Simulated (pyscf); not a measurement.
`[CH3][N]([CH3])[Ti]([NH2])([N]([CH3])[CH3])[N]([CH3])[CH3]` -> `[CH3][N]([CH3])[Ti](=[NH])[N]([CH3])[CH3]` + `[CH3][NH][CH3]`, an elimination (singlet surface; N–Ti, H–N broken, H–N formed). Single points on ωB97X-D3(BJ)/def2-SVP structures (PySCF, gas phase). Energies in kJ/mol from the reactant's lowest minimum found.

Small-basis levels: PySCF, no dispersion term, spherical d functions. 

Problem. Quick HF/6-31G*+LANL2DZ single points give ΔE‡ = 230.0 kJ/mol and ΔE = +208.0 kJ/mol. What does ωB97M-D3(BJ)/def2-TZVP give, and how far is the quick result from it?

Solution. ωB97M-D3(BJ)/def2-TZVP gives ΔE‡ = 164.8 kJ/mol and ΔE = +222.9 kJ/mol. HF/6-31G*+LANL2DZ lies 65.2 kJ/mol over it in the barrier and 14.8 kJ/mol under it in the reaction energy, so on this step it does not hold to within 12.6 kJ/mol. ωB97M-D3(BJ)/def2-TZVP has limits of its own. On the product side the descent ends in an adduct with a N–Ti contact (not fully relaxed), 171.4 kJ/mol under the separated species and 97.7 kJ/mol under the saddle at ωB97X-D3(BJ)/def2-TZVP. At ωB97M-D3(BJ) the saddle lies under the separated products, which points to a path from their complex (located at ωB97X-D3(BJ) alone), and parting the products costs more than the saddle. What is counted as broken (N–Ti) persists as a longer contact in the product adduct; parting that adduct is a step of its own. At the saddle there is also a short H–Ti contact that neither side keeps. H₃C–N(CH₃)–Ti(=NH)–N(CH₃)–CH₃ lies 78.2 kJ/mol over its isomer H₃C–CH₂–N(CH₂–CH₃)–Ti(=NH)–NH₂ (electronic energy, ωB97M-D3(BJ)/def2-TZVP). H₃C–NH–CH₃ lies 32.8 kJ/mol over its isomer H₃C–CH₂–NH₂ (electronic energy, ωB97M-D3(BJ)/def2-TZVP). This is the saddle that the search found; another between the same sides may lie lower.
